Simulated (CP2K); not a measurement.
**C2H7Al (AlH2Et): a chain of runs**

We compute a geometry optimisation (singlet C2H7Al, PM6), then energy and forces (triplet C2H7Al, PM6), then a geometry optimisation (triplet C2H7Al, PM6), then energy and forces (singlet C2H7Al, PM6) of C2H7Al. 

The results are computed with CP2K 2026.2.

## Step 1: The structure to begin with

C2H7Al: 10 atoms, total charge 0, spin state singlet. As SMILES, `[H][Al]([H])[CH2]C`. The shape comes from GFN2-xTB, which is rough for such elements, and wasn't checked as a minimum. The run starts from this shape.

Bond lengths: Al1–C4 1.998 Å, C4–C5 1.544 Å, Al1–H2 1.551 Å, Al1–H3 1.551 Å, C4–H6 1.103 Å, C4–H7 1.104 Å, C5–H8 1.091 Å, C5–H9 1.090 Å, C5–H10 1.090 Å. Some angles: Al1–C4–C5 113.8°, Al1–C4–H6 111.3°, Al1–C4–H7 110.9°, C5–C4–H6 107.8°, C5–C4–H7 107.6°, H2–Al1–C4 122.9°, H3–Al1–C4 123.3°, C4–C5–H8 111.3°, C4–C5–H9 110.7°, C4–C5–H10 110.7°.

## Step 2: A structure relaxation at PM6 (run 1)

run.inp reads:

```
&GLOBAL
   PROJECT run
   RUN_TYPE GEO_OPT
   PRINT_LEVEL LOW
&END GLOBAL

&FORCE_EVAL
   METHOD QS
   &DFT
      &QS
         METHOD PM6
         EPS_DEFAULT 1.0E-10
         &SE
            &COULOMB
               CUTOFF [angstrom] 50
               RC_RANGE [angstrom] 0
            &END COULOMB
            &EXCHANGE
               CUTOFF [angstrom] 50
               RC_RANGE [angstrom] 0
            &END EXCHANGE
         &END SE
      &END QS
      &POISSON
         PERIODIC NONE
         POISSON_SOLVER ANALYTIC
      &END POISSON
      &SCF
         SCF_GUESS ATOMIC
         EPS_SCF 1.0E-07
         MAX_SCF 150
         ADDED_MOS 4
         &DIAGONALIZATION
            ALGORITHM STANDARD
         &END DIAGONALIZATION
         &MIXING
            METHOD DIRECT_P_MIXING
            ALPHA 0.4
         &END MIXING
      &END SCF
      &PRINT
         &MOMENTS
            PERIODIC F
            REFERENCE COM
            MAX_MOMENT 1
         &END MOMENTS
         &MULLIKEN OFF
         &END MULLIKEN
         &HIRSHFELD OFF
         &END HIRSHFELD
      &END PRINT
   &END DFT
   ! structure
   &SUBSYS
      &CELL
         ABC 15.5 16.6 14.6
         PERIODIC NONE
      &END CELL
      &COORD
         Al     7.972325     9.236710     8.047330
         H      9.520835     9.315750     8.081620
         H      7.276175    10.621570     8.003060
         C      6.973815     7.505900     8.017870
         C      6.772965     6.925630     6.600870
         H      5.979165     7.610040     8.483470
         H      7.492055     6.741240     8.621820
         H      6.233505     5.978430     6.633670
         H      6.206665     7.617840     5.978180
         H      7.733735     6.753000     6.116410
      &END COORD
   &END SUBSYS
&END FORCE_EVAL

&MOTION
   &GEO_OPT
      OPTIMIZER BFGS
      MAX_ITER 100
      MAX_FORCE 4.5E-04
      RMS_FORCE 3.0E-04
   &END GEO_OPT
   ! extra output
   &PRINT
      &TRAJECTORY
         &EACH
            GEO_OPT 1
         &END EACH
      &END TRAJECTORY
      &FORCES ON
         &EACH
            GEO_OPT 1
         &END EACH
      &END FORCES
      &RESTART OFF
      &END RESTART
      &RESTART_HISTORY OFF
      &END RESTART_HISTORY
   &END PRINT
&END MOTION
```

Command:

```sh
$ OMP_NUM_THREADS=1 cp2k.psmp -i run.inp -o run.out
```

The log of the run:

```text
CP2K| version string:                                       CP2K version 2026.2
[...]
 GLOBAL| Method name                                                        CP2K
[...]
 GLOBAL| Run type                                                        GEO_OPT
[...]
                             - Atoms:                                         10
[...]
                             - Spherical basis functions:                     24
[...]
 Number of electrons:                                                         18
[...]
     1 P_Mix/Diag. 0.40E+00    0.0     0.77163306        -8.8310996727 -8.83E+00
[...]
  *** SCF run converged in    20 steps ***
[...]
 ENERGY| Total FORCE_EVAL ( QS ) energy [hartree]            -14.303417841376518
[...]
 OPT| Step number                                                              0
[...]
 OPT| Total energy [hartree]                                      -14.3034178414
[...]
 OPT| Step number                                                              8
[...]
 OPT| Total energy [hartree]                                      -14.3087266840
[...]
 OPT| Step number                                                              9
[...]
 OPT| Total energy [hartree]                                      -14.3087288830
[...]
 ***                    GEOMETRY OPTIMIZATION COMPLETED                      ***
[...]
    10 DIIS/Diag.  0.11E-06    0.0     0.00000004       -14.3087288830  3.91E-14
  *** SCF run converged in    10 steps ***
  Core-core repulsion energy [eV]:                            870.41387046221553
  Core Hamiltonian energy [eV]:                              -612.62108881800998
  Two-electron integral energy [eV]:                        -1294.30619155869999
  Electronic energy [eV]:                                   -1259.77418459735986
  Total energy [eV]:                                         -389.36031413514445
  Atomic reference energy [eV]:                               391.27738040606710
  Heat of formation [kcal/mol]:                                44.20860194017036
[...]
 SE_DIPOLE| Moment [Debye]          0.03355569       0.08299335       0.06577129
 SE_DIPOLE| Derivative [a.u.]       0.00000000       0.00000000       0.00000000
 ENERGY| Total FORCE_EVAL ( QS ) energy [hartree]            -14.308728883016077
[...]
```

Wall time 0.5 s (1 thread of Arm Neoverse V1, shared host).

Steps, from the record of the run:

```
step  energy from the first frame kept (eV)  largest force (eV/Å)
   1                                 0.0000                0.3989
   2                                -0.0281                0.3458
   3                                -0.0417                0.2222
   4                                -0.0435                0.0838
   5                                -0.0457                0.1001
   6                                -0.0477                0.1565
   7                                -0.0490                0.1288
   8                                -0.0494                0.0473
   9                                -0.0495                0.0069
  10                                -0.0495                0.0069
```

After the run. Bond lengths: Al1–C4 1.956 Å, C4–C5 1.519 Å, Al1–H2 1.566 Å, Al1–H3 1.566 Å, C4–H6 1.103 Å, C4–H7 1.103 Å, C5–H8 1.100 Å, C5–H9 1.098 Å, C5–H10 1.098 Å. Some angles: Al1–C4–C5 108.0°, Al1–C4–H6 109.6°, Al1–C4–H7 109.5°, C5–C4–H6 111.2°, C5–C4–H7 111.2°, H2–Al1–C4 119.4°, H3–Al1–C4 119.3°, C4–C5–H8 109.9°, C4–C5–H9 113.2°, C4–C5–H10 113.3°.

## Step 3: The triplet: energy and gradient at PM6 (run 2)

job.inp reads:

```
&GLOBAL
  PROJECT_NAME job
  RUN_TYPE ENERGY_FORCE
  PRINT_LEVEL MEDIUM
&END
&FORCE_EVAL
  METHOD QUICKSTEP
  &DFT
    MULTIPLICITY 3
    SPIN_POLARIZED T
    # Quickstep
    &QS
      METHOD PM6
      EPS_DEFAULT 1.0E-10
      &SE
        &COULOMB
          CUTOFF [angstrom] 50
          RC_RANGE [angstrom] 0
        &END
        &EXCHANGE
          CUTOFF [angstrom] 50
          RC_RANGE [angstrom] 0
        &END
      &END
    &END
    # isolated system
    &POISSON
      PERIODIC NONE
      POISSON_SOLVER ANALYTIC
    &END
    # SCF settings
    &SCF
      SCF_GUESS ATOMIC
      EPS_SCF 1.0E-07
      MAX_SCF 150
      &DIAGONALIZATION
        ALGORITHM STANDARD
      &END
      &MIXING
        METHOD DIRECT_P_MIXING
        ALPHA 0.4
      &END
    &END
    &PRINT
      &MOMENTS
        PERIODIC F
        REFERENCE COM
        MAX_MOMENT 1
      &END
      &MO ON
        ENERGIES T
        OCCUPATION_NUMBERS T
        NDIGITS 6
        &EACH
          QS_SCF 0
        &END
        ADD_LAST NUMERIC
      &END
      &HIRSHFELD OFF
      &END
    &END
  &END
  # atoms, cell and kinds
  &SUBSYS
    &CELL
      ABC 15.5 16.5 14.7
      PERIODIC NONE
    &END
    &COORD
      Al     7.949674     9.147366     8.024131
      H      9.515850     9.126272     8.037675
      H      7.154311    10.495185     7.959226
      C      6.966895     7.456403     8.072076
      C      6.815248     6.961458     6.644342
      H      5.984150     7.613965     8.546650
      H      7.517647     6.728205     8.690608
      H      6.272151     6.004815     6.636056
      H      6.235050     7.643407     6.009392
      H      7.775110     6.767695     6.148283
    &END
  &END
  &PRINT
    &FORCES ON
    &END
  &END
&END
```

Command:

```sh
$ OMP_NUM_THREADS=1 cp2k.psmp job.inp > job.out
```

The log of the run:

```text
CP2K| version string:                                       CP2K version 2026.2
[...]
 GLOBAL| Method name                                                        CP2K
[...]
 GLOBAL| Run type                                                   ENERGY_FORCE
[...]
                             - Atoms:                                         10
[...]
                             - Spherical basis functions:                     24
[...]
 Number of electrons:                                                         10
[...]
     1 P_Mix/Diag. 0.40E+00    0.0     0.44097594        -8.8145172170 -8.81E+00
[...]
    30 DIIS/Diag.  0.81E-07    0.0     0.00000010       -14.1214328351 -2.49E-13
  *** SCF run converged in    30 steps ***
  Core-core repulsion energy [eV]:                            870.41386018571791
  Core Hamiltonian energy [eV]:                              -605.50779397570398
  Two-electron integral energy [eV]:                        -1298.33959137836337
  Electronic energy [eV]:                                   -1254.67758966488577
  Total energy [eV]:                                         -384.26372947916781
  Atomic reference energy [eV]:                               391.27738040606710
  Heat of formation [kcal/mol]:                               161.73864549052652
[...]
 SE_DIPOLE| Moment [Debye]          2.55173616       4.52348892       0.77765507
 SE_DIPOLE| Derivative [a.u.]       0.00000000       0.00000000       0.00000000
 ENERGY| Total FORCE_EVAL ( QS ) energy [hartree]            -14.121432835051838
 FORCES| Atomic forces [hartree/bohr]
 FORCES|   Atom     x               y               z               |f|
 FORCES|      1  5.16423142E-02  8.84132379E-02  1.62064500E-03   1.02403397E-01
 FORCES|      2  1.18053701E-03 -1.34912110E-02 -1.54135738E-04   1.35436406E-02
 FORCES|      3 -1.25358723E-02 -5.62902381E-03 -6.60348561E-04   1.37575457E-02
 FORCES|      4 -6.41320580E-02 -1.14449093E-01 -2.46990191E-02   1.33497406E-01
 FORCES|      5  1.11856375E-02  2.24827817E-02  1.69400836E-02   3.02912594E-02
 FORCES|      6 -1.57682244E-03  1.85216807E-02  3.63699229E-03   1.89411388E-02
 FORCES|      7  1.63408066E-02  8.33061684E-03  5.30755554E-03   1.90942736E-02
 FORCES|      8 -2.29226931E-03 -3.54887270E-03  3.53279046E-03   5.50723201E-03
 FORCES|      9 -2.08447033E-03  9.66524871E-04 -2.96769788E-03   3.75318766E-03
 FORCES|     10  2.27219704E-03 -1.59664144E-03 -2.55686568E-03   3.77487819E-03
 FORCES| Sum     1.80411242E-16 -9.71445147E-17  9.36750677E-17
 FORCES| Total atomic force                                       2.25300446E-16
[...]
```

It took 0.32 s on 1 thread of Arm Neoverse V1, shared host.

(Continued in part 2 of 2.)
